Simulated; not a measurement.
System: bcc Zr (high-temperature phase). Method: PBE-D4 (PAW).

Numerical settings: plane-wave cutoff 500 eV, scalar-relativistic PAW data made under PBE.

Computed at the level's own relaxed cell.

Question: What does this level give for the equilibrium volume per atom and lattice parameter a?

Answer: 
- equilibrium volume per atom: 22.52 Å³/atom
- lattice parameter a: 3.558 Å

Note: symmetry holds this phase in the static calculation, where it need not be a minimum; held by symmetry at 0 K, a high-temperature phase can be a saddle point; the volume lies 5 % below that of the published cell.

Computed values are for the static lattice.

The result took around 30 core-seconds (rough).

The program is a quantum-chemistry and plane-wave code.
